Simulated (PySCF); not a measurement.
From PBE0/pcSseg-2 to KT3/pcSseg-2: the HOMO energy of 10 molecules

All runs: PySCF with density fitting, gas phase, non-relativistic, closed shells, each molecule at its own PBE0-D3(BJ)/def2-TZVP geometry. Shieldings use GIAOs. PBE0: 25 % exact exchange; KT3: no exact exchange.

HOMO energy (eV):

```json
{"molecule": "C#CC=O", "PBE0/pcSseg-2": "-8.25", "KT3/pcSseg-2": "-6.74"}
{"molecule": "Fc1cccc(F)n1", "PBE0/pcSseg-2": "-7.74", "KT3/pcSseg-2": "-6.65"}
{"molecule": "Fc1ccnc(F)c1", "PBE0/pcSseg-2": "-8.02", "KT3/pcSseg-2": "-6.92"}
{"molecule": "O=[PH2]O", "PBE0/pcSseg-2": "-8.52", "KT3/pcSseg-2": "?"}
{"molecule": "C=CCCl", "PBE0/pcSseg-2": "-7.96", "KT3/pcSseg-2": "-6.82"}
{"molecule": "ClC1CC1", "PBE0/pcSseg-2": "-7.81", "KT3/pcSseg-2": "-6.58"}
{"molecule": "Fc1ccc(F)nc1", "PBE0/pcSseg-2": "-7.65", "KT3/pcSseg-2": "-6.55"}
{"molecule": "Fc1cccnc1F", "PBE0/pcSseg-2": "-7.71", "KT3/pcSseg-2": "-6.61"}
{"molecule": "p12p3p1p23", "PBE0/pcSseg-2": "-7.70", "KT3/pcSseg-2": "-6.72"}
{"molecule": "Fc1cncc(F)c1", "PBE0/pcSseg-2": "-7.75", "KT3/pcSseg-2": "-6.66"}
```

Task: What should KT3/pcSseg-2 give for `O=[PH2]O`?

Result: The functional change moves the other 9 molecules by +1.15 eV on average (standard deviation 0.15), which puts `O=[PH2]O` at -8.52 + 1.15 = -7.37 eV. A straight line through the pairs, y = 0.392x − 3.62, gives -6.96 eV. The run gave -7.12 eV: the mean change misses by 0.25, the line by 0.16 eV.

Task: Which of the two rules would one have trusted beforehand?

Result: Leaving out each listed molecule in turn and predicting it from the rest, the mean change misses by 0.111 eV on average and the line by 0.108; so neither has a clear lead.

Task: How even is the effect, and which conclusions about the order would change?

Result: Among the 9 molecules with both values given it runs from +0.98 eV for `p12p3p1p23` to +1.51 eV for `C#CC=O`; `O=[PH2]O` moves by +1.40 eV, inside this range. The change is of one sign for all of them. Of the 36 pairs among the 9, 9 change order, the widest-spaced at PBE0/pcSseg-2 being `C#CC=O` and `C=CCCl`, 0.29 eV apart there.

The figures describe these molecules alone; neither level is taken as the truth.

Wall-clock times with 4 to 11 atoms in the input: PBE0/pcSseg-2 NMR shielding (10 runs), 6.1 to 85 s each; KT3/pcSseg-2 NMR shielding (10 runs), 7.8 s to 1.7 min each. They ran on one thread of various AMD EPYC, Arm Neoverse and Intel Xeon processors. The times give a sense of scale, and aren't a controlled comparison. The hosts were shared with other jobs, which can slow a run.
